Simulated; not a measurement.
ZnGeN₂ (Pna2₁, No. 33) was calculated with LDA (plane waves, PAW).

Settings: plane-wave cutoff 500 eV, 8×6×8 k mesh (along the axes of the cell as run), gaussian smearing 0.02 eV, scalar-relativistic PAW data made under PBE.

Cell (relaxed at this level):

Space group Pna2₁ (No. 33); a = 5.3949 Å, b = 6.3403 Å, c = 5.1393 Å, α = 90.00°, β = 90.00°, γ = 90.00°

```json
[
 {"atom": "Zn", "site": "4a", "symmetry": "1", "x": "0.0839", "y": "0.6247", "z": "0.0001"},
 {"atom": "Ge", "site": "4a", "symmetry": "1", "x": "0.0778", "y": "0.1254", "z": "0.0002"},
 {"atom": "N", "site": "4a", "symmetry": "1", "x": "0.0961", "y": "0.6385", "z": "0.3902"},
 {"atom": "N", "site": "4a", "symmetry": "1", "x": "0.0679", "y": "0.1118", "z": "0.3605"}
]
```

What does this level give for the band gap?


band gap: 2.06 eV (on the SCF k mesh)

Spin–orbit coupling is not included.

The computed numbers hold no vibrational or temperature effects.

Computing time: around 23 core-minutes (rough).
